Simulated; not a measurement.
in.yaml

```yaml
crystal:
  periodic: [false, false, false]
  atoms:
    - {symbol: F, position_ang: [0.000000, -0.674306, 1.490349]}
    - {symbol: P, position_ang: [0.000000, 0.600388, 0.503498]}
    - {symbol: Si, position_ang: [0.000000, -0.205998, -1.563422]}
basis:
  gaussian: {orbitals: "6-31G*"}
total_charge: 1
magnetization: {spin_polarized: false, initial_magnetization: 3}
hamiltonian: {xc: {name: PBE0}}
correlation: {method: ccsd_t, electrons: valence}
accuracy: high
scf: {lower_state_search: full}
output: {forces: true}
```

```sh
$ dft run in.yaml --threads 1 --pin off --events-out ev --progress --plain --max-ram 2393MiB
```

Roughly how long does this take on 1 thread of Intel Xeon, shared host, and how much host memory?

84 s wall and 0.29 GiB.

```
961 factors; integrals over basis functions are off by at most 4.0e-9 eV
mean field evaluation 1: about -19849.0643 eV, gradient 7.2e1 eV
mean field evaluation 2: about -19849.1698 eV, gradient 7.2e1 eV
mean field evaluation 4: about -19856.6886 eV, gradient 3.7e1 eV
mean field evaluation 8: about -19861.2981 eV, gradient 1.1e0 eV
mean field evaluation 16: about -19861.3086 eV, gradient 1.6e-3 eV
mean field evaluation 32: about -19861.2133 eV, gradient 1.1e0 eV
mean field evaluation 64: about -19789.9002 eV, gradient 6.8e1 eV
mean field evaluation 96: about -19811.8472 eV, gradient 1.3e2 eV
mean field evaluation 128: about -19561.2821 eV, gradient 2.2e2 eV
mean field evaluation 160: about -19851.3903 eV, gradient 3.8e1 eV
...
cycle  18  -9.79135542 eV  change   -7.7e-8 eV  update   1.6e-7
cycle  19  -9.79135543 eV  change   -9.6e-9 eV  update   9.7e-8
cycle  20  -9.79135543 eV  change   -3.4e-9 eV  update   4.9e-8
cycle  21  -9.79135488 eV  change    5.5e-7 eV  update   1.4e-7
cycle  22  -9.79135496 eV  change   -7.3e-8 eV  update   6.0e-8
cycle  23  -9.79135490 eV  change    5.9e-8 eV  update   2.7e-8
cycle  24  -9.79135490 eV  change   -4.3e-9 eV  update   1.2e-8
cycle  25  -9.79135490 eV  change   -3.2e-9 eV  update   5.0e-9
cycle  26  -9.79135490 eV  change    1.1e-9 eV  update   2.3e-9
cycle  27  -9.79135490 eV  change  -4.0e-10 eV  update   1.1e-9
perturbative correction -0.39833765 eV, -0.0146386387 hartree
the calculation of the forces begins
Total energy: -19838.52900540 eV, -729.0524939106 hartree
Atom 0 at     0.000000    -0.674306     1.490349 Å, force     0.000000     0.788819    -0.590845 eV/Å
Atom 1 at     0.000000     0.600388     0.503498 Å, force     0.000000    -0.418706     1.570888 eV/Å
Atom 2 at     0.000000    -0.205998    -1.563422 Å, force    -0.000000    -0.370112    -0.980042 eV/Å
Dipole moment:     0.000000     0.265953    -0.684936 e Å
```

Forces (eV/Å):
```
F    0.000  0.789 -0.591
P    0.000 -0.419  1.571
Si   0.000 -0.370 -0.980
```
